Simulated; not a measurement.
Born–Oppenheimer molecular dynamics of H7OSi2 (10 atoms, charge 0, multiplicity 2). It starts at the highest image of a converged band. Of that band: A vibrational analysis at the climbing image gives one clearly imaginary mode, 1997i cm⁻¹, and a faint second one (33i cm⁻¹) that may be numerical noise or a soft torsion: probably a first-order saddle point.

All numbers below come from UHF/6-31G*.

| Quantity | Value |
| --- | --- |
| ensemble | NVE (velocity Verlet) |
| time step | 0.5 fs |
| steps asked | 200 |
| starting velocities drawn for | 300 K |
| seed | 9773 |

Frames 1 fs apart, positions in Å, forces in eV/Å.

Velocities at 70 fs (Å/ps):

```
Si -0.91 -0.77 -5.49
H 45.21 2.60 42.62
H 2.69 -1.93 -19.47
H 3.78 -9.32 8.53
O 0.48 -2.87 3.96
Si -0.94 0.79 -1.03
H 23.44 -4.60 -4.31
H -4.37 -0.65 0.28
H 4.96 19.08 5.81
H -31.88 39.77 85.32
```

```xyz
10
Properties=species:S:1:pos:R:3:forces:R:3 time_fs=70 energy_less_start_eV=-0.562 T=842
Si 0.095 -0.007 -0.148 0.06 -0.70 -0.28
H 0.822 0.299 1.036 0.59 0.24 1.05
H 1.118 -0.217 -1.202 -0.40 0.03 -0.10
H -0.702 1.208 -0.410 -0.32 -0.36 -0.28
O -0.723 -1.409 0.131 -0.83 0.37 -0.32
Si -1.736 -2.692 0.348 0.69 -0.07 -0.14
H -0.901 -3.702 1.026 -0.25 -0.05 0.10
H -2.985 -2.444 1.092 0.24 0.40 0.26
H -2.232 -3.268 -0.910 0.21 0.13 -0.28
H -2.169 3.401 7.857 0.00 0.00 0.00
10
Properties=species:S:1:pos:R:3:forces:R:3 time_fs=71 energy_less_start_eV=-0.576 T=856
Si 0.094 -0.008 -0.154 1.02 -0.73 0.86
H 0.869 0.302 1.082 -0.18 -0.06 -0.21
H 1.118 -0.219 -1.222 -0.55 0.06 0.08
H -0.700 1.198 -0.403 -0.43 -0.17 -0.30
O -0.723 -1.411 0.135 -0.71 0.61 -0.37
Si -1.737 -2.691 0.347 0.90 -0.18 0.24
H -0.879 -3.707 1.022 -0.47 0.12 -0.02
H -2.988 -2.443 1.093 0.30 0.36 0.24
H -2.226 -3.248 -0.906 0.10 -0.01 -0.52
H -2.201 3.441 7.942 0.00 0.00 0.00
10
Properties=species:S:1:pos:R:3:forces:R:3 time_fs=72 energy_less_start_eV=-0.506 T=789
Si 0.094 -0.009 -0.159 1.69 -0.84 1.65
H 0.915 0.305 1.126 -0.74 -0.24 -1.12
H 1.114 -0.220 -1.241 -0.64 0.08 0.21
H -0.702 1.185 -0.399 -0.51 0.01 -0.30
O -0.723 -1.414 0.138 -0.57 0.83 -0.41
Si -1.738 -2.690 0.346 1.05 -0.26 0.53
H -0.862 -3.710 1.018 -0.64 0.23 -0.11
H -2.989 -2.438 1.097 0.35 0.31 0.21
H -2.219 -3.228 -0.907 0.01 -0.12 -0.68
H -2.233 3.481 8.027 0.00 0.00 0.00
10
Properties=species:S:1:pos:R:3:forces:R:3 time_fs=73 energy_less_start_eV=-0.416 T=703
Si 0.094 -0.011 -0.164 2.02 -0.95 2.14
H 0.953 0.306 1.160 -1.10 -0.34 -1.67
H 1.103 -0.221 -1.258 -0.64 0.09 0.27
H -0.709 1.173 -0.397 -0.55 0.13 -0.28
O -0.724 -1.415 0.142 -0.43 1.01 -0.44
Si -1.738 -2.689 0.346 1.11 -0.30 0.65
H -0.851 -3.711 1.013 -0.74 0.27 -0.15
H -2.986 -2.430 1.103 0.38 0.26 0.18
H -2.212 -3.210 -0.914 -0.05 -0.17 -0.71
H -2.264 3.521 8.113 0.00 0.00 0.00
10
Properties=species:S:1:pos:R:3:forces:R:3 time_fs=74 energy_less_start_eV=-0.364 T=653
Si 0.095 -0.012 -0.167 2.04 -0.99 2.41
H 0.982 0.303 1.178 -1.28 -0.37 -1.95
H 1.086 -0.220 -1.272 -0.57 0.08 0.25
H -0.721 1.161 -0.398 -0.52 0.17 -0.24
O -0.724 -1.417 0.145 -0.29 1.15 -0.45
Si -1.738 -2.689 0.345 1.08 -0.30 0.57
H -0.846 -3.710 1.006 -0.76 0.24 -0.15
H -2.979 -2.420 1.111 0.37 0.21 0.15
H -2.206 -3.193 -0.928 -0.07 -0.18 -0.60
H -2.296 3.561 8.198 0.00 0.00 0.00
10
Properties=species:S:1:pos:R:3:forces:R:3 time_fs=75 energy_less_start_eV=-0.375 T=664
Si 0.096 -0.015 -0.171 1.81 -0.95 2.52
H 0.997 0.297 1.177 -1.34 -0.36 -2.03
H 1.064 -0.219 -1.284 -0.42 0.06 0.16
H -0.738 1.152 -0.402 -0.42 0.12 -0.18
O -0.725 -1.417 0.148 -0.17 1.22 -0.44
Si -1.737 -2.688 0.345 0.96 -0.24 0.31
H -0.849 -3.707 0.998 -0.70 0.12 -0.10
H -2.969 -2.408 1.120 0.33 0.15 0.11
H -2.200 -3.178 -0.947 -0.05 -0.13 -0.36
H -2.328 3.600 8.283 0.00 0.00 0.00
10
Properties=species:S:1:pos:R:3:forces:R:3 time_fs=76 energy_less_start_eV=-0.445 T=731
Si 0.098 -0.017 -0.173 1.37 -0.82 2.49
H 1.001 0.287 1.158 -1.28 -0.30 -1.92
H 1.037 -0.217 -1.295 -0.23 0.03 0.00
H -0.759 1.143 -0.407 -0.26 0.01 -0.11
O -0.726 -1.417 0.150 -0.07 1.23 -0.41
Si -1.736 -2.688 0.344 0.79 -0.12 -0.07
H -0.859 -3.702 0.989 -0.57 -0.05 -0.01
H -2.955 -2.394 1.130 0.25 0.10 0.09
H -2.195 -3.165 -0.970 -0.01 -0.07 -0.05
H -2.360 3.640 8.369 0.00 0.00 0.00
10
Properties=species:S:1:pos:R:3:forces:R:3 time_fs=77 energy_less_start_eV=-0.546 T=828
Si 0.101 -0.020 -0.174 0.76 -0.68 2.27
H 0.992 0.275 1.120 -1.07 -0.20 -1.61
H 1.009 -0.215 -1.306 -0.02 -0.01 -0.19
H -0.782 1.135 -0.413 -0.08 -0.12 -0.04
O -0.728 -1.416 0.153 0.01 1.17 -0.37
Si -1.735 -2.688 0.344 0.59 0.07 -0.49
H -0.874 -3.698 0.980 -0.38 -0.28 0.11
H -2.939 -2.380 1.141 0.16 0.06 0.07
H -2.189 -3.151 -0.994 0.03 -0.01 0.26
H -2.392 3.680 8.454 0.00 0.00 0.00
10
Properties=species:S:1:pos:R:3:forces:R:3 time_fs=78 energy_less_start_eV=-0.641 T=919
Si 0.103 -0.023 -0.175 -0.02 -0.58 1.73
H 0.973 0.261 1.066 -0.66 -0.04 -1.01
H 0.980 -0.213 -1.318 0.16 -0.04 -0.36
H -0.806 1.125 -0.420 0.11 -0.24 0.03
O -0.729 -1.415 0.155 0.06 1.05 -0.31
Si -1.734 -2.687 0.344 0.40 0.31 -0.86
H -0.892 -3.696 0.972 -0.17 -0.50 0.23
H -2.922 -2.365 1.152 0.06 0.02 0.05
H -2.184 -3.139 -1.015 0.04 0.03 0.51
H -2.424 3.720 8.539 0.00 0.00 0.00
10
Properties=species:S:1:pos:R:3:forces:R:3 time_fs=79 energy_less_start_eV=-0.680 T=956
Si 0.106 -0.026 -0.175 -0.96 -0.59 0.76
H 0.947 0.246 1.003 0.03 0.20 -0.05
H 0.953 -0.211 -1.334 0.28 -0.07 -0.47
H -0.829 1.113 -0.426 0.27 -0.32 0.09
O -0.730 -1.413 0.157 0.10 0.89 -0.24
Si -1.732 -2.687 0.343 0.26 0.55 -1.12
H -0.912 -3.700 0.966 0.01 -0.68 0.32
H -2.904 -2.349 1.164 -0.03 -0.02 0.03
H -2.178 -3.125 -1.031 0.04 0.04 0.68
H -2.456 3.759 8.625 0.00 0.00 0.00
10
Properties=species:S:1:pos:R:3:forces:R:3 time_fs=80 energy_less_start_eV=-0.628 T=906
Si 0.109 -0.029 -0.174 -2.02 -0.73 -0.64
H 0.922 0.233 0.940 0.96 0.51 1.22
H 0.928 -0.210 -1.354 0.32 -0.07 -0.46
H -0.850 1.099 -0.432 0.38 -0.34 0.15
O -0.731 -1.410 0.159 0.14 0.69 -0.16
Si -1.730 -2.686 0.342 0.19 0.71 -1.21
H -0.932 -3.710 0.964 0.13 -0.75 0.35
H -2.887 -2.334 1.177 -0.11 -0.05 0.01
H -2.172 -3.112 -1.040 0.01 0.03 0.75
H -2.488 3.799 8.710 0.00 0.00 0.00
10
Properties=species:S:1:pos:R:3:forces:R:3 time_fs=81 energy_less_start_eV=-0.516 T=800
Si 0.110 -0.033 -0.174 -2.95 -0.92 -2.11
H 0.907 0.226 0.889 1.90 0.82 2.44
H 0.906 -0.210 -1.379 0.28 -0.06 -0.33
H -0.867 1.081 -0.436 0.43 -0.29 0.19
O -0.732 -1.407 0.160 0.16 0.47 -0.07
Si -1.729 -2.686 0.340 0.22 0.76 -1.10
H -0.951 -3.727 0.964 0.15 -0.69 0.30
H -2.870 -2.320 1.189 -0.16 -0.08 -0.02
H -2.165 -3.098 -1.043 -0.04 -0.01 0.70
H -2.519 3.839 8.795 0.00 0.00 0.00
```

Of the whole run (100 fs, mean temperature of the second half 802 K): The conserved energy stayed within 0.25 meV per atom of its start (net change -0.087 meV per atom), so the integration is sound. The kinetic energy rose, since the run started high on the potential surface and went downhill. It ends in pieces (H + H6OSi2), so much of that is their flight and rotation, not heat. A run of 0.1 ps of so small a system gives no equilibrium averages.

Time of the run: 3.2 min on 1 thread of Arm Neoverse V2 (shared host), peak memory 0.14 GiB.
